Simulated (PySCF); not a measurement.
# C4H12NP: the cost of one run

Programs: PySCF 2.14.0, with density-fitted response routines of our own. Each step states its level of theory. These are calculated values for one molecule in the gas phase, unless marked as measured. Atoms are numbered from 0 throughout.

### Step 1. The molecule as given

18 atoms, charge 0, multiplicity 1; geometry from: GFN2-xTB, normal-mode sample at 300 K. It lies 1.61 eV above the xTB minimum.

Bonds of the start (Å): C0–C1 1.49, C1–C2 1.50, C1–P3 1.82, P3–C4 1.86, P3–N5 1.75, C0–H6 1.23, C0–H7 1.19, C0–H8 1.16, C1–H9 1.11, C2–H10 1.17, C2–H11 1.05, C2–H12 1.10, C4–H13 1.18, C4–H14 1.20, C4–H15 1.21, N5–H16 1.05, N5–H17 1.05.

### Step 2. NMR shieldings: PBE0/pcSseg-1

Job settings and geometry (Å):

```
{"job": {"kind": "nmr", "xc": "PBE0", "basis": "pcSseg-1"}, "charge": 0, "multiplicity": 1}
C     -1.267457    -1.364406     0.047003
C     -0.599609    -0.043230    -0.137918
C     -1.516391     1.141925    -0.102627
P      0.847296     0.220970     0.942234
C      1.877939    -1.021974     0.028754
N      1.554258     1.638526     0.196046
H     -2.037591    -1.388924     0.999386
H     -0.356201    -2.127759     0.168272
H     -1.931420    -1.614621    -0.871614
H     -0.269595    -0.071937    -1.199165
H     -1.996668     1.366593     0.941888
H     -2.350636     1.082168    -0.740872
H     -0.993169     2.083592    -0.318806
H      1.474385    -1.284872    -1.051003
H      3.022167    -0.675847     0.163188
H      1.771944    -1.988448     0.748108
H      1.231182     2.548779     0.604964
H      1.445140     1.790299    -0.841388
```

Level: GIAO PBE0/pcSseg-1 NMR shielding, non-relativistic, gas phase.

On the command line:

```
$ OMP_NUM_THREADS=1 python probes_run.py task.json out
```

The driver reads the jobs from task.json and runs them one after another.

Q: Estimate the wall time and peak memory of this first job on 1 thread of Arm Neoverse N1, shared host.

About 47 s, with a peak of 0.85 GiB.
